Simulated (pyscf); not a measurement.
**Routes from H₃C–CH•–OH**

Candidate steps break at most two bonds and form at most two. Each was searched with GFN2-xTB (tblite) first. Structures and frequencies: ωB97X-D3(BJ)/def2-SVP in PySCF. Correlated levels are frozen-core, on RHF or UHF. ΔMP2 is the change of the MP2 total energy from the triple- to the quadruple-zeta basis. Energies: CCSD(T)/def2-TZVPP + ΔMP2(QZVPP), eV, from the reactant's lowest minimum found, doublet surface; ΔG‡ with ideal gas, 1 atm, RRHO with modes under 100 cm⁻¹ raised to 100, one conformer, R ln 2 for chiral ones without a mode under 150 cm⁻¹.

```
products                type   ΔE‡     ΔE  ΔG‡ 298 K  ΔG‡ 900 K  ν‡ (cm⁻¹)
-------------  -------------  ----  -----  ---------  ---------  ---------
H₃C–CH=O + H•  bond scission  1.80  +1.35       1.55       1.54      1594i
CH₄ + •HC=O      elimination  4.46  +0.38       4.26       4.29      1933i
```

Candidates for which no direct saddle was found, with how the search ended (this doesn't prove that none exists):
- •H₂C–CH₂–OH: search ended without exactly one imaginary mode

Bond fissions without a saddle and candidates not yet searched are not listed, and one of them may be faster. Each barrier is that of the saddle found; lower ones may exist. The CCSD(T) − MP2 part came from the unnamed code, without density fitting, on the same reference. A UHF reference is spin-contaminated (<S²> up to 0.91), which can harm the MP2 part.
